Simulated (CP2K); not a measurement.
# C4H6O (methyl propargyl ether): MNDOD

What is the energy change on altering one bond length of C4H6O (methyl propargyl ether) at MNDOD? The job is set up through an ASE script.

The calculation is run with CP2K 2026.2.

4 further runs of the same task are left out: 2 that didn't finish, 2 set aside as unsound or not needed.

## 1. The system as given

C4H6O: 11 atoms, total charge 0, spin state singlet. SMILES: `C#CCOC`. The shape is that of a GFN2-xTB optimisation. This is one conformer, not always the lowest.

Bond lengths: C1–C2 1.197 Å, C2–C3 1.456 Å, C3–O4 1.413 Å, O4–C5 1.405 Å, C1–H6 1.049 Å, C3–H7 1.104 Å, C3–H8 1.095 Å, C5–H9 1.096 Å, C5–H10 1.098 Å, C5–H11 1.088 Å. Some angles: C1–C2–C3 176.4°, C2–C3–O4 113.5°, C3–O4–C5 113.6°, C2–C1–H6 177.9°, C2–C3–H7 108.8°, C2–C3–H8 109.5°, O4–C3–H7 110.4°, O4–C3–H8 105.5°, O4–C5–H9 111.5°, O4–C5–H10 111.1°.

## 2. Energy and gradient at MNDOD

File job.py:

```python
import numpy as np
from ase import Atoms
from ase.calculators.cp2k import CP2K

atoms = Atoms(['C', 'C', 'C', 'O', 'C', 'H', 'H', 'H', 'H', 'H', 'H'],
              positions=[(-0.230360, 1.266220, 1.946920),
                         (-0.027240, 0.254110, 1.341580),
                         (0.233240, -0.926380, 0.529480),
                         (0.831510, -0.631440, -0.715760),
                         (-0.000700, 0.096790, -1.581710),
                         (-0.408860, 2.133510, 2.509870),
                         (-0.714590, -1.473170, 0.381410),
                         (0.943730, -1.577120, 1.049440),
                         (-0.275700, 1.067690, -1.153650),
                         (-0.918590, -0.460670, -1.810780),
                         (0.567550, 0.250470, -2.496810)])
atoms.set_cell([17.9, 19.7, 21.0])
atoms.center()
inp = """
&FORCE_EVAL
    METHOD Quickstep
    &DFT
        ! Quickstep
        &QS
            METHOD MNDOD
            EPS_DEFAULT 1.0E-10
            &SE
                &COULOMB
                    CUTOFF [angstrom] 50
                    RC_RANGE [angstrom] 0
                &END COULOMB
                &EXCHANGE
                    CUTOFF [angstrom] 50
                    RC_RANGE [angstrom] 0
                &END EXCHANGE
            &END SE
        &END QS
        &POISSON
            PERIODIC NONE
            POISSON_SOLVER ANALYTIC
        &END POISSON
        &SCF
            SCF_GUESS ATOMIC
            EPS_SCF 1.0E-06
            MAX_SCF 150
            &DIAGONALIZATION
                ALGORITHM STANDARD
            &END DIAGONALIZATION
            &MIXING
                METHOD DIRECT_P_MIXING
                ALPHA 0.4
            &END MIXING
        &END SCF
        &PRINT
            &MOMENTS
                PERIODIC F
                REFERENCE COM
                MAX_MOMENT 1
            &END MOMENTS
            &MO ON
                ENERGIES T
                OCCUPATION_NUMBERS T
                NDIGITS 6
                &EACH
                    QS_SCF 0
                &END EACH
                ADD_LAST NUMERIC
            &END MO
            &HIRSHFELD OFF
            &END HIRSHFELD
        &END PRINT
    &END DFT
    &SUBSYS
    &END SUBSYS
&END FORCE_EVAL
"""
calculator = CP2K(command="cp2k.psmp -s", label="job", inp=inp, basis_set=None, basis_set_file=None, potential_file=None, pseudo_potential=None, xc=None, cutoff=None, max_scf=None, charge=None, uks=False,
            force_eval_method=None, print_level="LOW", poisson_solver=None, stress_tensor=False)
atoms.calc = calculator
print("E / eV:", round(atoms.get_potential_energy(), 6))
forces = atoms.get_forces()
print(np.array2string(forces, precision=5, suppress_small=True))
print("largest force / (eV/A): %.4f" % np.linalg.norm(forces, axis=1).max())
```

Started as:

```sh
$ OMP_NUM_THREADS=1 python job.py
```

What it wrote:

```text
E / eV: -916.687249
[[-0.00372 -0.17863  0.24033]
 [ 0.01254  0.51116  0.01503]
 [ 0.51196  0.45155 -0.39473]
 [-0.66003  0.20857  0.36117]
 [ 0.77748 -0.59769  0.38559]
 [-0.02307  0.08888  0.02515]
 [-0.61972 -0.54077  0.05115]
 [ 0.56257 -0.73242  0.56179]
 [-0.27211  0.84146  0.09134]
 [-0.72962 -0.29992 -0.33311]
 [ 0.4437   0.24781 -1.00371]]
largest force / (eV/A): 1.1250
```

job.out, cut to the lines that bear on the results:

```text
CP2K| version string:                                       CP2K version 2026.2
[...]
 GLOBAL| Method name                                                        CP2K
[...]
 GLOBAL| Run type                                                   ENERGY_FORCE
[...]
 *** WARNING in qs_kind_types.F:2264 :: Information provided in the input ***
 *** file regarding BASIS for KIND <C> will be ignored!                   ***
 *** WARNING in qs_kind_types.F:2264 :: Information provided in the input ***
 *** file regarding BASIS for KIND <O> will be ignored!                   ***
 *** WARNING in qs_kind_types.F:2264 :: Information provided in the input ***
 *** file regarding BASIS for KIND <H> will be ignored!                   ***
[...]
  *** SCF run converged in    16 steps ***
[...]
 SE_DIPOLE| Moment [Debye]          1.33711837      -0.70458373      -0.49874319
 SE_DIPOLE| Derivative [a.u.]       0.00000000       0.00000000       0.00000000
 ENERGY| Total FORCE_EVAL ( QS ) energy [hartree]            -33.687638008599990
[...]
```

It took 1.3 s on 1 thread of Arm Neoverse N1, shared host; peak memory 0.14 GiB.

## 3. The distorted shape

File calc.py:

```python
import numpy as np
from ase import Atoms
from ase.calculators.cp2k import CP2K

atoms = Atoms(['C', 'C', 'C', 'O', 'C', 'H', 'H', 'H', 'H', 'H', 'H'],
              positions=[(0.101392, 1.457603, 1.998746),
                         (0.304512, 0.445493, 1.393406),
                         (0.564992, -0.734997, 0.581306),
                         (1.163262, -0.440057, -0.663934),
                         (0.331052, 0.288173, -1.529884),
                         (-0.077108, 2.324893, 2.561696),
                         (-0.714590, -1.473170, 0.381410),
                         (1.275482, -1.385737, 1.101266),
                         (0.056052, 1.259073, -1.101824),
                         (-0.586838, -0.269287, -1.758954),
                         (0.899302, 0.441853, -2.444984)])
atoms.set_cell([18.0, 19.8, 21.0])
atoms.center()
template = """
&FORCE_EVAL
    METHOD QUICKSTEP
    &DFT
        &QS
            METHOD MNDOD
            EPS_DEFAULT 1.0E-10
            &SE
                &COULOMB
                    CUTOFF [angstrom] 50
                    RC_RANGE [angstrom] 0
                &END COULOMB
                &EXCHANGE
                    CUTOFF [angstrom] 50
                    RC_RANGE [angstrom] 0
                &END EXCHANGE
            &END SE
        &END QS
        &POISSON
            PERIODIC NONE
            POISSON_SOLVER ANALYTIC
        &END POISSON
        &SCF
            SCF_GUESS ATOMIC
            EPS_SCF 1.0E-06
            MAX_SCF 150
            &DIAGONALIZATION
                ALGORITHM STANDARD
            &END DIAGONALIZATION
            &MIXING
                METHOD DIRECT_P_MIXING
                ALPHA 0.4
            &END MIXING
        &END SCF
        &PRINT
            &MOMENTS
                PERIODIC F
                REFERENCE COM
                MAX_MOMENT 1
            &END MOMENTS
            &MO ON
                ENERGIES T
                OCCUPATION_NUMBERS T
                NDIGITS 6
                &EACH
                    QS_SCF 0
                &END EACH
                ADD_LAST NUMERIC
            &END MO
            &HIRSHFELD OFF
            &END HIRSHFELD
        &END PRINT
    &END DFT
    &SUBSYS
    &END SUBSYS
&END FORCE_EVAL
"""
calculator = CP2K(command="cp2k.psmp -s", label="calc", inp=template, basis_set=None, basis_set_file=None, potential_file=None, pseudo_potential=None, xc=None, cutoff=None, max_scf=None, charge=None, uks=False,
            force_eval_method=None, print_level="LOW", poisson_solver=None, stress_tensor=False)
atoms.calc = calculator
print("E / eV:", round(atoms.get_potential_energy(), 6))
forces = atoms.get_forces()
print(np.array2string(forces, precision=5, suppress_small=True))
print("largest force / (eV/A): %.4f" % np.linalg.norm(forces, axis=1).max())
```

Started as:

```sh
$ OMP_NUM_THREADS=1 python calc.py
```

What it wrote:

```text
E / eV: -915.271369
[[-0.02582 -0.16689  0.24918]
 [-0.34543 -0.19271 -0.41342]
 [-3.2986  -1.62501 -1.27723]
 [-1.54322 -0.25995  1.08766]
 [ 0.75595 -0.60389  0.39508]
 [-0.00957  0.09299  0.02843]
 [ 5.05212  2.85973  0.79781]
 [-0.04545 -0.88225  0.35408]
 [-0.2679   0.83567  0.09754]
 [-0.71813 -0.30832 -0.31321]
 [ 0.44605  0.25064 -1.0059 ]]
largest force / (eV/A): 5.8599
```

calc.out, cut to the lines that bear on the results:

```text
CP2K| version string:                                       CP2K version 2026.2
[...]
 GLOBAL| Method name                                                        CP2K
[...]
 GLOBAL| Run type                                                   ENERGY_FORCE
[...]
 *** WARNING in qs_kind_types.F:2264 :: Information provided in the input ***
 *** file regarding BASIS for KIND <C> will be ignored!                   ***
 *** WARNING in qs_kind_types.F:2264 :: Information provided in the input ***
 *** file regarding BASIS for KIND <O> will be ignored!                   ***
 *** WARNING in qs_kind_types.F:2264 :: Information provided in the input ***
 *** file regarding BASIS for KIND <H> will be ignored!                   ***
[...]
  *** SCF run converged in    16 steps ***
[...]
 SE_DIPOLE| Moment [Debye]          1.08223274      -0.91781607      -0.50857853
 SE_DIPOLE| Derivative [a.u.]       0.00000000       0.00000000       0.00000000
 ENERGY| Total FORCE_EVAL ( QS ) energy [hartree]            -33.635605361469494
[...]
```

Wall time 1.3 s (1 thread of Arm Neoverse N1, shared host); peak memory 0.14 GiB.

## 4. Outcome

At MNDOD:

```
                                                         quantity          value
                                        first shape: total energy   -33.68764 Eh
                                       first shape: dipole moment         1.59 D
                                         first shape: HOMO energy      -10.91 eV
                                   first shape: heat of formation   9.3 kcal/mol
                                    distorted shape: total energy   -33.63561 Eh
                                   distorted shape: dipole moment         1.51 D
                                     distorted shape: HOMO energy      -10.56 eV
                               distorted shape: heat of formation  41.9 kcal/mol
energy change with the C3–H7 bond stretched from 1.104 to 1.491 Å       1.416 eV
```

With the C3–H7 bond stretched from 1.104 to 1.491 Å the energy rises by 1.42 eV (137 kJ/mol). The first shape isn't relaxed at this level, so the change isn't measured from a minimum.
